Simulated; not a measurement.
**NO2F (nitryl fluoride) at 6 levels**

We compute a comparison of 6 runs (r2SCAN/STO-3G, r2SCAN0/STO-3G, MP2/STO-3G, CCSDT(Q)/STO-3G, CCSD/STO-3G, FCI/STO-3G) of NO2F (nitryl fluoride). 

The calculation is run with an electronic-structure code.

## Step 1: The structure to begin with

NO2F: 4 atoms, total charge 0, spin state singlet. As SMILES, `O=[N+]([O-])F`. The N2–O1 distance was set to 1.755 Å, away from the relaxed value.

Bond lengths: N2–O3 1.170 Å, N2–F4 1.442 Å. Angles: O3–N2–F4 112.2°. A long bond or contact: O1–N2 1.755 Å.

## Step 2: A single-point energy at r2SCAN/STO-3G (run 1)

run.yaml

```yaml
basis:
  gaussian:
    orbitals: STO-3G
crystal:
  periodic: [false, false, false]
  atoms:
    - {symbol: O, position_ang: [0.242574, 0.740791, 1.635797]}
    - {symbol: "N", position_ang: [0.079720, -0.071800, 0.089140]}
    - {symbol: O, position_ang: [0.476580, -1.068680, -0.376880]}
    - {symbol: F, position_ang: [-0.744590, 0.670550, -0.832510]}
hamiltonian:
  xc: {name: r2SCAN}
accuracy: high
```

Command:

```
$ dft run run.yaml --threads 1 --pin off --max-ram 3480MiB --events-out events.jsonl --progress --plain --runs-dir runs
```

Log:

```text
Warning: RAYON_NUM_THREADS=1 ignored (pool sized by the plan → 1); use --threads N
Functional definition: r2SCAN
  name "r2SCAN"
  parameter k0 = 0.174
  parameter k1 = 0.065
  parameter a1 = 4.9479
  exchange = r2scan_x(k0 = k0, k1 = k1, a1 = a1)
  correlation = r2scan_c
365 factors; integrals over basis functions are off by at most 3.2e-8 eV
mean field evaluation 1: about -8166.7146 eV, gradient 4.8e1 eV
mean field evaluation 2: about -7984.7634 eV, gradient 8.7e1 eV
mean field evaluation 4: about -8135.3924 eV, gradient 6.5e1 eV
mean field evaluation 8: about -8176.0084 eV, gradient 2.7e-1 eV
mean field -8176.00879387 eV, -300.4627812767 hartree, gradient 9.4e-8 eV, S^2 0.000000; 0 other end points of the search recorded, 0 dependent functions left out
reference -8176.00879398 eV, -300.4627812809 hartree; 16, 16 occupied and 4, 4 virtual orbitals, 365 factors
Total energy: -8176.00879398 eV, -300.4627812809 hartree
```

It took 2.7 s on 1 thread of Arm Neoverse V1, shared host; peak memory 0.13 GiB.

## Step 3: A single-point energy at r2SCAN0/STO-3G (run 2)

molecule.yaml

```yaml
crystal:
  periodic: [false, false, false]
  atoms:
    - symbol: O
      position_ang: [0.242574, 0.740791, 1.635797]
    - symbol: N
      position_ang: [0.079720, -0.071800, 0.089140]
    - symbol: O
      position_ang: [0.476580, -1.068680, -0.376880]
    - symbol: F
      position_ang: [-0.744590, 0.670550, -0.832510]
basis:
  gaussian:
    orbitals: STO-3G
accuracy: high
hamiltonian:
  xc: {name: r2SCAN0}
```

Command:

```
$ dft run molecule.yaml --threads 1 --pin off --max-ram 3480MiB --events-out events.jsonl --progress --plain --runs-dir runs
```

Log:

```text
Warning: RAYON_NUM_THREADS=1 ignored (pool sized by the plan → 1); use --threads N
Functional definition: r2SCAN0
  name "r2SCAN0"
  parameter a = 0.25
[... 3 set-up lines as earlier in the session ...]
  exchange = (1 - a)*r2scan_x(k0 = k0, k1 = k1, a1 = a1) + a*exact_x
[... 1 set-up line as earlier in the session ...]
365 factors; integrals over basis functions are off by at most 3.2e-8 eV
mean field evaluation 1: about -8164.0107 eV, gradient 5.3e1 eV
mean field evaluation 2: about -7991.9448 eV, gradient 1.0e2 eV
mean field evaluation 4: about -8149.0948 eV, gradient 6.4e1 eV
mean field evaluation 8: about -8174.3217 eV, gradient 3.2e-1 eV
mean field evaluation 16: about -8174.3226 eV, gradient 2.7e-8 eV
mean field -8174.32260430 eV, -300.4008149532 hartree, gradient 2.7e-8 eV, S^2 0.000000; 0 other end points of the search recorded, 0 dependent functions left out
reference -8174.32260439 eV, -300.4008149566 hartree; 16, 16 occupied and 4, 4 virtual orbitals, 365 factors
Total energy: -8174.32260439 eV, -300.4008149566 hartree
```

Run time: 3.3 s. Hardware: 1 thread of Arm Neoverse V1, shared host; peak memory 0.13 GiB.

Runs 3 to 4 aren't shown in full; the table further down has their settings and results.

## Step 4: The energy at CCSD/STO-3G (run 5)

run.yaml: that of step 2 with these lines changed.

```diff
@@ -1,4 +1 @@
-basis:
-  gaussian:
-    orbitals: STO-3G
 crystal:
@@ -10,4 +7,10 @@
     - {symbol: F, position_ang: [-0.744590, 0.670550, -0.832510]}
-hamiltonian:
-  xc: {name: r2SCAN}
+basis:
+  gaussian:
+    orbitals: STO-3G
+correlation:
+  method: ccsd
+  frozen_orbitals: {F: 1, "N": 1, O: 1}
 accuracy: high
+scf:
+  omitted_lower_state_checks: [cluster_reference, increment]
```

Command:

```
$ dft run run.yaml --threads 1 --pin off --max-ram 3480MiB --events-out events.jsonl --progress --plain --runs-dir runs
```

Log:

```text
Warning: RAYON_NUM_THREADS=1 ignored (pool sized by the plan → 1); use --threads N
[... 12 lines left out ...]
4 core orbitals not correlated: weight in the atoms' cores, before any rotation towards them, 1.000 or more for the frozen orbitals, at most 0.000 for the correlated occupied ones
[... 43 lines left out ...]
Total energy: -8147.82796581 eV, -299.4271549474 hartree
Checks for a lower state left out: cluster_reference, increment
```

Run time: 0.28 s. Hardware: 1 thread of Arm Neoverse V1, shared host.

## Step 5: The energy at FCI/STO-3G (run 6)

input.yaml

```yaml
crystal:
  periodic: [false, false, false]
  atoms:
    - {symbol: O, position_ang: [0.242574, 0.740791, 1.635797]}
    - {symbol: N, position_ang: [0.079720, -0.071800, 0.089140]}
    - {symbol: O, position_ang: [0.476580, -1.068680, -0.376880]}
    - {symbol: F, position_ang: [-0.744590, 0.670550, -0.832510]}
basis:
  gaussian:
    orbitals: STO-3G
correlation:
  method: fci
  frozen_orbitals: {F: 1, "N": 1, O: 1}
accuracy: high
```

Command:

```
$ dft run input.yaml --threads 1 --pin off --max-ram 3480MiB --events-out events.jsonl --progress --plain --runs-dir runs
```

Log, shortened:

```text
Warning: RAYON_NUM_THREADS=1 ignored (pool sized by the plan → 1); use --threads N
Functional definition: HF
  name "HF"
[...]
365 factors; integrals over basis functions are off by at most 3.2e-8 eV
[...]
mean field -8141.77216544 eV, -299.2046083886 hartree, gradient 4.1e-8 eV, S^2 0.000000; 0 other end points of the search recorded, 0 dependent functions left out; unrestricted orbitals would lower it
[...]
4 core orbitals not correlated: weight in the atoms' cores, before any rotation towards them, 1.000 or more for the frozen orbitals, at most 0.000 for the correlated occupied ones
reference -8141.77216544 eV, -299.2046083886 hartree; 12, 12 occupied and 4, 4 virtual orbitals, 365 factors
state -8148.59628046 eV, -299.4553899899 hartree
Total energy: -8148.59628046 eV, -299.4553899899 hartree
```

Run time: 32 s. Hardware: 1 thread of Arm Neoverse V1, shared host; peak memory 0.43 GiB.

## Step 6: The series

```csv
run,level,frozen core orbitals,energy (Eh),wall time
1,r2SCAN/STO-3G,–,-300.462781,2.7 s
2,r2SCAN0/STO-3G,–,-300.400815,3.3 s
3,MP2/STO-3G,4,-299.378438,0.18 s
4,CCSDT(Q)/STO-3G,4,-299.461529,1.1 s
5,CCSD/STO-3G,4,-299.427155,0.28 s
6,FCI/STO-3G,4,-299.455390,32 s
```

## Step 7: Summary of results

| quantity | value |
| --- | --- |
| run 6: total energy | -299.45539 Eh |
| run 6: correlation energy (4 core orbitals frozen) | -250.8 mEh |

In words: Against full CI in this basis: MP2 +77.0 mEh; CCSDT(Q) -6.1 mEh; CCSD +28.2 mEh. Totals of different functionals can't be ranked against each other. In runs 4, 5 the T1 diagnostic is large, so a single reference may not serve. All runs together took 39 s, the longest 32 s.
